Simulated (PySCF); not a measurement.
# 2-pentanol: runs on many settings, part 2 of 2

PySCF 2.14.0. Atoms count from 0. The steps go on from the part before.

## 6. J couplings: PBE0/6-31G*

What the job is given:

```
{"job": {"kind": "j", "xc": "PBE0", "basis": "6-31G*"}, "charge": 0, "multiplicity": 1}
C      2.525651    -0.292788    -0.825224
C      1.437082    -0.065822     0.215772
C      0.052786     0.011750    -0.423136
C     -1.047248     0.237303     0.615516
C     -2.411016     0.422382    -0.050849
O     -1.053164    -0.882156     1.481576
H      3.500988    -0.361590    -0.349003
H      2.344381    -1.215375    -1.372446
H      2.549821     0.529284    -1.538191
H      1.439578    -0.881041     0.940098
H      1.637721     0.862950     0.755583
H      0.024885     0.826833    -1.148846
H     -0.155927    -0.923433    -0.945485
H     -0.807380     1.145045     1.197074
H     -2.389380     1.271177    -0.728501
H     -3.182378     0.599224     0.697738
H     -2.671191    -0.471787    -0.612841
H     -1.803968    -0.805640     2.079508
```

Method: PBE0/6-31G* indirect spin-spin coupling, non-relativistic, gas phase.

Output:

```text
coarse grid: 13960 points
cycle   1  E = -272.5942880109  dE =  4.616e-01  |g| = 6.926e-01  |ddm| = 3.451e+00
cycle   2  E = -272.5370648138  dE =  5.722e-02  |g| = 8.917e-01  |ddm| = 1.456e+00
cycle   3  E = -272.6978750691  dE = -1.608e-01  |g| = 8.335e-02  |ddm| = 8.771e-01
cycle   4  E = -272.6992208389  dE = -1.346e-03  |g| = 2.748e-02  |ddm| = 8.916e-02
cycle   5  E = -272.6993997062  dE = -1.789e-04  |g| = 3.513e-03  |ddm| = 2.736e-02
cycle   6  E = -272.6994024101  dE = -2.704e-06  |g| = 8.930e-04  |ddm| = 4.276e-03
final grid: 131712 points
cycle   7  E = -272.6462244885  dE = -3.752e-05  |g| = 1.063e-02  |ddm| = 2.692e-02
cycle   8  E = -272.6462132702  dE =  1.122e-05  |g| = 1.301e-02  |ddm| = 2.160e-02
cycle   9  E = -272.6462526086  dE = -3.934e-05  |g| = 1.143e-03  |ddm| = 1.148e-02
cycle  10  E = -272.6462528695  dE = -2.609e-07  |g| = 1.603e-04  |ddm| = 1.074e-03
cycle  11  E = -272.6462528743  dE = -4.865e-09  |g| = 3.857e-05  |ddm| = 1.752e-04
cycle  12  E = -272.6462528746  dE = -3.049e-10  |g| = 1.786e-05  |ddm| = 5.592e-05
converged SCF energy = -272.6462528746

Indirect spin-spin couplings (Hz)
  i      j    bonds     total        FC       PSO       DSO        SD
  0 C    1 C    1     46.125    46.047    -0.098     0.176         -
  0 C    2 C    2     -0.412    -0.282    -0.145     0.015         -
  0 C    3 C    3      5.848     5.881     0.014    -0.047         -
  0 C    6 H    1    137.736   136.043     1.044     0.649         -
  0 C    7 H    1    139.201   137.528     0.994     0.680         -
  0 C    8 H    1    138.227   136.531     1.017     0.679         -
  0 C    9 H    2     -3.757    -3.737     0.166    -0.186         -
  0 C   10 H    2     -3.679    -3.657     0.169    -0.192         -
  0 C   11 H    3      2.249     2.222    -0.002     0.029         -
  0 C   12 H    3      1.963     1.935    -0.010     0.038         -
  0 C   13 H    4     -0.376    -0.326     0.145    -0.195         -
  0 C   15 H    5      0.166     0.237     0.162    -0.232         -
  1 C    2 C    1     48.707    48.852    -0.373     0.227         -
  1 C    3 C    2     -0.689    -0.626    -0.109     0.046         -
  1 C    4 C    3      4.375     4.411     0.023    -0.059         -
  1 C    5 O    3     -1.379    -1.420     0.058    -0.017         -
  1 C    6 H    2     -3.488    -3.483     0.177    -0.182         -
  1 C    7 H    2     -3.929    -3.949     0.183    -0.163         -
  1 C    8 H    2     -4.116    -4.115     0.165    -0.166         -
  1 C    9 H    1    148.214   146.608     0.640     0.967         -
  1 C   10 H    1    143.044   141.302     0.787     0.955         -
  1 C   11 H    2     -3.927    -3.938     0.089    -0.077         -
  1 C   12 H    2     -3.172    -3.215     0.096    -0.052         -
  1 C   13 H    3      2.960     2.849    -0.026     0.137         -
  1 C   15 H    4      1.296     1.390     0.190    -0.285         -
  1 C   16 H    4     -0.275    -0.213     0.153    -0.215         -
  2 C    3 C    1     55.132    55.542    -0.681     0.271         -
  2 C    4 C    2      0.556     0.678    -0.142     0.020         -
  2 C    5 O    2     -7.543    -7.610     0.082    -0.015         -
  2 C    6 H    3      9.628     9.793     0.228    -0.393         -
  2 C    7 H    3      2.264     2.232    -0.043     0.074         -
  2 C    8 H    3      1.985     1.958    -0.034     0.061         -
  2 C    9 H    2     -4.099    -4.123     0.049    -0.024         -
  2 C   10 H    2     -3.265    -3.267     0.053    -0.052         -
  2 C   11 H    1    143.098   141.349     0.708     1.041         -
  2 C   12 H    1    146.093   144.438     0.586     1.068         -
  2 C   13 H    2     -1.001    -0.991    -0.008    -0.002         -
  2 C   14 H    3      1.071     1.041    -0.050     0.080         -
  2 C   15 H    3      7.487     7.659     0.234    -0.406         -
  2 C   16 H    3      2.458     2.436    -0.055     0.077         -
  2 C   17 H    3      8.063     8.311     0.453    -0.701         -
  3 C    4 C    1     48.908    49.179    -0.502     0.231         -
  3 C    5 O    1     11.349    12.180    -0.698    -0.133         -
  3 C    6 H    4      1.018     1.098     0.158    -0.238         -
  3 C    7 H    4     -0.313    -0.268     0.122    -0.167         -
  3 C    8 H    4     -0.291    -0.234     0.095    -0.152         -
  3 C    9 H    3      1.355     1.344    -0.096     0.107         -
  3 C   10 H    3      2.213     2.184    -0.132     0.161         -
  3 C   11 H    2     -0.424    -0.468    -0.016     0.060         -
  3 C   12 H    2     -4.889    -4.894    -0.058     0.062         -
  3 C   13 H    1    155.523   154.356    -0.091     1.257         -
  3 C   14 H    2     -1.243    -1.294     0.077    -0.027         -
  3 C   15 H    2     -4.161    -4.089    -0.021    -0.051         -
  3 C   16 H    2     -4.809    -4.781    -0.005    -0.023         -
  3 C   17 H    2     -1.137    -1.168     0.462    -0.432         -
  4 C    5 O    2     -0.371    -0.869     0.489     0.009         -
  4 C    6 H    5      0.202     0.267     0.161    -0.226         -
  4 C    9 H    4     -0.436    -0.358     0.183    -0.262         -
  4 C   10 H    4     -0.342    -0.289     0.152    -0.205         -
  4 C   11 H    3      1.647     1.596    -0.035     0.086         -
  4 C   12 H    3      2.078     2.073    -0.033     0.038         -
  4 C   13 H    2      1.355     1.458     0.007    -0.109         -
  4 C   14 H    1    137.706   136.024     0.948     0.734         -
  4 C   15 H    1    137.129   135.351     1.035     0.743         -
  4 C   16 H    1    142.034   140.421     0.853     0.760         -
  4 C   17 H    3      0.845     0.736     0.062     0.047         -
  5 O    8 H    5     -0.350    -0.395    -0.076     0.121         -
  5 O   11 H    3     -7.668    -7.834    -0.091     0.258         -
  5 O   12 H    3     -1.543    -1.433    -0.053    -0.056         -
  5 O   13 H    2     -2.996    -2.791    -0.314     0.108         -
  5 O   14 H    3     -2.673    -2.995     0.046     0.276         -
  5 O   15 H    3     -0.752    -0.625    -0.168     0.041         -
  5 O   16 H    3     -0.431    -0.531     0.085     0.015         -
  5 O   17 H    1    -67.994   -56.693   -10.789    -0.513         -
  6 H    7 H    2    -16.501   -15.337     1.465    -2.629         -
  6 H    8 H    2    -16.375   -15.215     1.466    -2.626         -
  6 H    9 H    3      2.934     3.271     0.060    -0.397         -
  6 H   10 H    3      2.520     2.883     0.096    -0.459         -
  6 H   11 H    4     -0.864    -0.258     0.857    -1.463         -
  6 H   12 H    4     -0.848    -0.257     0.825    -1.416         -
  6 H   13 H    5     -0.386    -0.116     0.492    -0.763         -
  6 H   14 H    6     -0.262     0.013     0.489    -0.764         -
  6 H   16 H    6     -0.254     0.033     0.517    -0.803         -
  6 H   17 H    6     -0.364     0.074     0.765    -1.203         -
  7 H    8 H    2    -16.037   -14.917     1.414    -2.533         -
  7 H    9 H    3      2.908     3.243     0.089    -0.425         -
  7 H   10 H    3     12.062    13.245     1.623    -2.806         -
  7 H   11 H    4     -0.485    -0.218     0.142    -0.409         -
  7 H   12 H    4      0.198    -0.262    -1.005     1.465         -
  7 H   13 H    5     -0.322     0.064     0.696    -1.081         -
  7 H   14 H    6     -0.166     0.002     0.315    -0.483         -
  7 H   15 H    6     -0.257     0.040     0.528    -0.826         -
  7 H   17 H    6     -0.446     0.004     0.790    -1.240         -
  8 H    9 H    3     12.377    13.545     1.608    -2.776         -
  8 H   10 H    3      3.214     3.554     0.087    -0.426         -
  8 H   11 H    4      0.171    -0.255    -0.939     1.366         -
  8 H   12 H    4     -0.499    -0.212     0.169    -0.455         -
  8 H   15 H    6     -0.287    -0.004     0.500    -0.783         -
  8 H   16 H    6     -0.158     0.003     0.306    -0.467         -
  8 H   17 H    6     -0.319     0.167     0.871    -1.357         -
  9 H   10 H    2    -15.841   -15.042     1.073    -1.872         -
  9 H   11 H    3     11.004    12.102     1.557    -2.655         -
  9 H   12 H    3      3.231     3.404    -0.119    -0.055         -
  9 H   13 H    4     -0.439    -0.257     0.026    -0.208         -
  9 H   14 H    5     -0.410     0.015     0.738    -1.164         -
  9 H   15 H    5     -0.484    -0.102     0.678    -1.060         -
  9 H   16 H    5     -0.250     0.021     0.469    -0.740         -
  9 H   17 H    5     -0.700    -0.098     1.067    -1.669         -
 10 H   11 H    3      2.852     3.083    -0.008    -0.224         -
 10 H   12 H    3     10.455    11.548     1.561    -2.655         -
 10 H   13 H    4      0.303    -0.296    -1.198     1.796         -
 10 H   15 H    5     -0.449    -0.134     0.543    -0.857         -
 10 H   16 H    5     -0.317     0.102     0.738    -1.157         -
 10 H   17 H    5     -0.500     0.060     0.891    -1.451         -
 11 H   12 H    2    -15.534   -14.793     1.014    -1.754         -
 11 H   13 H    3      0.919     1.101    -0.033    -0.149         -
 11 H   14 H    4      0.736     0.221    -1.088     1.603         -
 11 H   15 H    4     -0.233     0.360     0.835    -1.428         -
 11 H   16 H    4     -0.450    -0.235     0.052    -0.267         -
 11 H   17 H    4      1.597     2.497     1.535    -2.436         -
 12 H   13 H    3      8.491     9.581     1.545    -2.634         -
 12 H   14 H    4     -0.472    -0.180     0.195    -0.487         -
 12 H   15 H    4     -0.959    -0.347     0.881    -1.493         -
 12 H   16 H    4      0.217    -0.250    -1.002     1.468         -
 12 H   17 H    4     -1.216    -0.330     1.451    -2.337         -
 13 H   14 H    3      0.888     1.128    -0.003    -0.237         -
 13 H   15 H    3      3.498     3.757    -0.038    -0.222         -
 13 H   16 H    3      9.851    11.006     1.570    -2.726         -
 13 H   17 H    3     -0.261     0.260     0.416    -0.937         -
 14 H   15 H    2    -16.893   -15.817     1.390    -2.465         -
 14 H   16 H    2    -16.736   -15.640     1.350    -2.446         -
 14 H   17 H    4     -1.608    -0.847     1.062    -1.824         -
 15 H   16 H    2    -15.577   -14.523     1.344    -2.398         -
 15 H   17 H    4      0.354    -0.212    -1.276     1.842         -
 16 H   17 H    4     -0.518    -0.198     0.114    -0.435         -
```

It took 10 s on 1 thread of Arm Neoverse V2, shared host; peak memory 0.6 GiB.

This basis has no tight s functions, so the Fermi-contact terms are rough.

In short: J(C3,H13) 155.5 Hz, J(C1,H9) 148.2 Hz, J(C2,H12) 146.1 Hz (means over like pairs).

## 7. Comparing the runs: spin-spin couplings

Couplings (Hz), each a mean over the pairs like the one named, with basis size and wall time:

| run | C3–H13 | C1–H9 | C2–H12 | C2–H11 | C1–H10 | C4–H14 | C0–H6 | functions | time |
| --- | --- | --- | --- | --- | --- | --- | --- | --- | --- |
| BP86/6-31G | 153.9 | 146.2 | 144.6 | 140.7 | 139.8 | 135.7 | 134.6 | 78 | 9.2 s |
| PBE0/6-31G* | 155.5 | 148.2 | 146.1 | 143.1 | 143.0 | 139.0 | 138.4 | 108 | 10 s |

## 8. Side by side: NMR shifts

Shifts (ppm) of some atoms, chosen among heavy atoms and hydrogens apart, with basis size and wall time:

| run | C3 | C2 | C1 | C0 | H13 | H11 | O5 | functions | time |
| --- | --- | --- | --- | --- | --- | --- | --- | --- | --- |
| PBE/ANO-RCC-VDZP | 74.9 | 47.1 | 26.2 | 16.1 | 4.25 | 1.36 | 79.4 | 144 | 66 s |
| PBE0/pcSseg-1 | 72.8 | 45.3 | 25.1 | 17.1 | 3.90 | 1.15 | 70.2 | 162 | 14 s |

## 9. What came out

The summary covers parts 1 to 2.

```
                                                                 quantity                                               value
                               largest coupling of the table (BP86/6-31G)                            ¹J(C,H) C3–H13, 153.9 Hz
                                ¹³C shifts against TMS (PBE/ANO-RCC-VDZP)                    74.9, 47.1, 28.2, 26.2, 16.1 ppm
¹H shifts against TMS (PBE/ANO-RCC-VDZP, means over atoms taken as alike)  4.25, 2.16, 1.36, 1.31, 1.26, 1.09, 0.97, 0.64 ppm
                                ¹⁷O shifts against H2O (PBE/ANO-RCC-VDZP)                                            79.4 ppm
                                 range of J(C3,H13), mean over like pairs                                   153.9 to 155.5 Hz
                                                 range of the shift of O5                                    70.2 to 79.4 ppm
                                            property runs in this session     5, of which 1 failed and 0 gave unsound results
```

Single values in the summary come from the first sound run of each kind (BP86/6-31G; PBE/ANO-RCC-VDZP), which need not be the best level. In the run at BP86/6-31G, the largest coupling of the table is C3–H13, 153.9 Hz, of which the Fermi-contact term gives 152.4 Hz. Couplings across rotatable bonds belong to this one conformer; where others are populated, the observed values are averages. At PBE/ANO-RCC-VDZP: The largest span, 65 ppm, is at O5, where the paramagnetic term is -126 ppm. The coupling C3–H13, as a mean over pairs of its kind, runs from 153.9 Hz (BP86/6-31G) to 155.5 Hz (PBE0/6-31G*). Across the 2 runs the shift of O5 moves most, between 70.2 (PBE0/pcSseg-1) and 79.4 ppm (PBE/ANO-RCC-VDZP). Couplings from bases without tight functions are rough.
